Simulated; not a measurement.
SiSe2 (Ibam, No. 72), treated with dielectric-dependent PBEsol hybrid (PAW).

Settings: plane-wave cutoff 460 eV, 6×6×6 k mesh, Fermi–Dirac smearing 0.01 eV, exact-exchange fraction 0.190 as found, scalar-relativistic PAW data made under PBE.

Cell (relaxed with PBEsol):

Se2Si is modelled in the orthorhombic space group Ibam (No. 72), Pearson symbol oI12. Cell: a = 6.298 Å, b = 9.307 Å, c = 5.856 Å, α = β = γ = 90.00°. Si on 4a is coordinated by 4 Se at 2.289 Å (tetrahedral). Se on 8j is coordinated by 2 Si at 2.289 Å (bent). (Neighbours: up to the widest gap in distance over summed covalent radii, below 1.35, at either atom.)
(The calculation used a cell of 6 atoms; values per cell refer to that cell.)

Question: Predict the band gap, smallest direct gap on the k points sampled and direct gap at Γ.

Answer: 
band gap: 2.90 eV (on the SCF k mesh) (indirect)
smallest direct gap on the k points sampled: 2.97 eV
direct gap at Γ: 4.46 eV

Note: cell and atoms aren't relaxed at this level (pressure -1.0 GPa).

Spin–orbit coupling is not included.

The computed numbers hold no vibrational or temperature effects.
